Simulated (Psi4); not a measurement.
# SOF2 (thionyl fluoride) at B3LYP/aug-cc-pVDZ

What is the vertical singlet–triplet gap of SOF2 (thionyl fluoride) at B3LYP/aug-cc-pVDZ? 

The results are computed with Psi4 1.11.

2 further runs of the same task are left out: 2 set aside as unsound or not needed.

## Step 1: The structure to begin with

The species is SOF2 (4 atoms), meant as a singlet with charge 0. SMILES: `O=S(F)F`. The shape is that of a PBE0-D4/def2-TZVP optimisation.

Bond lengths: O1–S2 1.419 Å, S2–F3 1.588 Å, S2–F4 1.588 Å. Angles: O1–S2–F3 106.5°, O1–S2–F4 106.4°, F3–S2–F4 93.0°.

## Step 2: Energy and forces at B3LYP/aug-cc-pVDZ

Contents of f2os.json:

```json
{
 "schema_name": "qcschema_input",
 "schema_version": 1,
 "molecule": {
  "schema_name": "qcschema_molecule",
  "schema_version": 2,
  "symbols": ["O", "S", "F", "F"],
  "geometry": [1.76198064, 0.12585576, -1.92336325, -0.28591556, -0.80540127, -0.46430571, -2.12480805, 1.51971775, 0.00075589, 0.64874298, -0.84017224, 2.38691307],
  "molecular_charge": 0,
  "molecular_multiplicity": 1,
  "fix_symmetry": "c1"
 },
 "driver": "gradient",
 "model": {
  "method": "b3lyp",
  "basis": "aug-cc-pVDZ"
 },
 "keywords": {
  "reference": "rks",
  "puream": true,
  "e_convergence": 1e-09,
  "d_convergence": 1e-08,
  "scf_type": "pk",
  "dft_radial_points": 99,
  "dft_spherical_points": 590
 }
}
```

On the command line:

```sh
psi4 --qcschema f2os.json -n 1 --memory 1600MB
```

stdout:

```text
[...]
  Running in c1 symmetry.
[...]
  Nuclear repulsion =  193.929517276310037
[...]
  Multiplicity = 1
[...]
  Nalpha       = 21
  Nbeta        = 21
[...]
    Number of basis functions: 96
[...]
   @RKS iter   1:  -672.86559724337656    3.12937e-01   8.49703e-03 DIIS/ADIIS
[...]
   @RKS iter  12:  -673.10749157365569   -4.77485e-12   6.57061e-09 DIIS
[...]
    Orbital Energies [Eh]
    ---------------------
    Doubly Occupied:
       1A    -89.149732     2A    -24.770214     3A    -24.770202
       4A    -19.204975     5A     -8.184846     6A     -6.149240
       7A     -6.148626     8A     -6.139928     9A     -1.317846
      10A     -1.257350    11A     -1.125151    12A     -0.744301
      13A     -0.613237    14A     -0.575531    15A     -0.547657
      16A     -0.500178    17A     -0.489989    18A     -0.465662
      19A     -0.425108    20A     -0.396890    21A     -0.349324
[...]
  @RKS Final Energy:  -673.10749157365569
   => Energetics <=
    Nuclear Repulsion Energy =            193.9295172763100368
    One-Electron Energy =               -1315.5782861133607184
    Two-Electron Energy =                 493.1222489016653867
    DFT Exchange-Correlation Energy =     -44.5809716382704480
    Empirical Dispersion Energy =           0.0000000000000000
    VV10 Nonlocal Energy =                  0.0000000000000000
    Total Energy =                       -673.1074915736556932
[...]
 Multipole Moments:
 ------------------------------------------------------------------------------------
     Multipole            Electronic (a.u.)      Nuclear  (a.u.)        Total (a.u.)
 ------------------------------------------------------------------------------------
 L = 1.  Multiply by 2.5417464519 to convert [e a0] to [Debye]
 Dipole X            :         -1.0773872            0.6345250           -0.4428622
 Dipole Y            :         -0.0444866           -0.4738255           -0.5183122
 Dipole Z            :          1.2080809           -1.2061231            0.0019578
 Magnitude           :                                                    0.6817465
[...]
  -Total Gradient:
     Atom            X                  Y                   Z
    ------   -----------------  -----------------  -----------------
       1       -0.049726155295    -0.022264733440     0.035786976235
       2        0.035505823637     0.056620893770     0.014700533570
       3        0.028642025513    -0.035481113634    -0.006696574801
       4       -0.014419624112     0.001172822560    -0.043744569185
[...]
```

The result, in JSON:

```text
{
 "driver": "gradient",
 "model": {
  "method": "b3lyp",
  "basis": "aug-cc-pVDZ"
 },
 "success": true,
 "return_result": [-0.04972615529456503, -0.022264733439540885, 0.035786976234638945, 0.03550582363702398, 0.05662089377034818, 0.014700533569532253, 0.02864202551265986, -0.03548111363359799, -0.006696574801181649, -0.014419624112488767, 0.0011728225597060818, -0.04374456918501879],
 "properties": {
  "calcinfo_nbasis": 96,
  "calcinfo_nmo": 96,
  "calcinfo_nalpha": 21,
  "calcinfo_nbeta": 21,
  "calcinfo_natom": 4,
  "nuclear_repulsion_energy": 193.92951727631004,
  "return_energy": -673.1074915736557,
  "return_gradient": [-0.04972615529456503, -0.022264733439540885, 0.035786976234638945, 0.03550582363702398, 0.05662089377034818, 0.014700533569532253, 0.02864202551265986, -0.03548111363359799, -0.006696574801181649, -0.014419624112488767, 0.0011728225597060818, -0.04374456918501879],
  "scf_one_electron_energy": -1315.5782861133607,
  "scf_two_electron_energy": 493.1222489016654,
  "scf_xc_energy": -44.58097163827045,
  "scf_dipole_moment": [-0.44286224463547885, -0.5183121635005028, 0.001957845768726152],
  "scf_total_energy": -673.1074915736557,
  "scf_total_gradient": [-0.04972615529456503, -0.022264733439540885, 0.035786976234638945, 0.03550582363702398, 0.05662089377034818, 0.014700533569532253, 0.02864202551265986, -0.03548111363359799, -0.006696574801181649, -0.014419624112488767, 0.0011728225597060818, -0.04374456918501879],
  "scf_iterations": 12
 }
}
```

Run time: 28 s. Hardware: 1 thread of Intel Xeon Platinum 8375C at 2.90GHz (Ice Lake), shared host; peak memory 0.76 GiB.

## Step 3: The triplet at the same level

Contents of calc.inp:

```
memory 1.6 GB

molecule system {
  0 3
  O      0.932400     0.066600    -1.017800
  S     -0.151300    -0.426200    -0.245700
  F     -1.124400     0.804200     0.000400
  F      0.343300    -0.444600     1.263100
  symmetry c1
}

set reference uks
set puream true
set e_convergence 1e-09
set d_convergence 1e-08
set scf_type pk
set dft_radial_points 99
set dft_spherical_points 590
set maxiter 200

energy_value, wavefunction = gradient("b3lyp/aug-cc-pVDZ", return_wfn=True)
oeprop(wavefunction, "QUADRUPOLE", "MAYER_INDICES", "LOWDIN_CHARGES")
```

On the command line:

```sh
psi4 calc.inp calc.out -n 1
```

calc.out, shortened:

```text
[...]
  Running in c1 symmetry.
[...]
  Nuclear repulsion =  193.929517133174812
[...]
  Multiplicity = 3
[...]
  Nalpha       = 22
  Nbeta        = 20
[...]
    Number of basis functions: 96
[...]
   @UKS iter   1:  -672.68197980208595    4.96554e-01   7.92341e-03 DIIS/ADIIS
[...]
   @UKS iter  15:  -672.90484457314017   -1.01181e-11   5.82403e-09 DIIS
[...]
   @S^2 Observed:                2.008622480E+00
[...]
  @UKS Final Energy:  -672.90484457314017
   => Energetics <=
    Nuclear Repulsion Energy =            193.9295171331748122
    One-Electron Energy =               -1315.2940292951789161
    Two-Electron Energy =                 493.0451093317855680
    DFT Exchange-Correlation Energy =     -44.5854417429216028
    Empirical Dispersion Energy =           0.0000000000000000
    VV10 Nonlocal Energy =                  0.0000000000000000
    Total Energy =                       -672.9048445731400534
[...]
  -Total Gradient:
     Atom            X                  Y                   Z
    ------   -----------------  -----------------  -----------------
       1       -0.110681250648    -0.048101149384     0.081049327154
       2        0.073163226743     0.133028154766     0.046579475561
       3        0.046464952483    -0.066005334670    -0.039956318898
       4       -0.008943496629    -0.018873383329    -0.087627312644
[...]
 Multipole Moments:
 ------------------------------------------------------------------------------------
     Multipole            Electronic (a.u.)      Nuclear  (a.u.)        Total (a.u.)
 ------------------------------------------------------------------------------------
 L = 1.  Multiply by 2.5417464519 to convert [e a0] to [Debye]
 Dipole X            :         -0.8875742            0.6345250           -0.2530492
 Dipole Y            :          0.2015610           -0.4738255           -0.2722646
 Dipole Z            :          1.2309117           -1.2061231            0.0247886
 Magnitude           :                                                    0.3725270
 L = 2.  Multiply by 1.3450342976 to convert [e a0^2] to [Debye ang]
 Quadrupole XX       :        -91.8346838           70.2380296          -21.5966542
 Quadrupole XY       :         30.0648341          -29.0326166            1.0322175
[...]
```

It took 40 s on 1 thread of Intel Xeon Platinum 8375C at 2.90GHz (Ice Lake), shared host; peak memory 0.77 GiB.

## Step 4: Outcome

At B3LYP/aug-cc-pVDZ:

| quantity | value |
| --- | --- |
| singlet: total energy | -673.10749 Eh |
| singlet: dipole moment | 1.73 D |
| singlet: HOMO energy | -9.51 eV |
| singlet: LUMO energy | -1.63 eV |
| singlet: HOMO–LUMO gap | 7.87 eV |
| singlet: largest force on an atom | 3.519 eV/Å |
| triplet: total energy | -672.90484 Eh |
| triplet: dipole moment | 0.95 D |
| triplet: HOMO energy (highest over α and β) | -4.02 eV |
| triplet: ⟨S²⟩ | 2.009 |
| triplet: largest force on an atom | 8.166 eV/Å |
| vertical energy of the triplet above the singlet | 5.514 eV |

**Reading.** At this shape the triplet lies 5.51 eV (532 kJ/mol) above the singlet. The largest force (singlet) is 3.52 eV/Å: the shape isn't a stationary point for this species at this level.
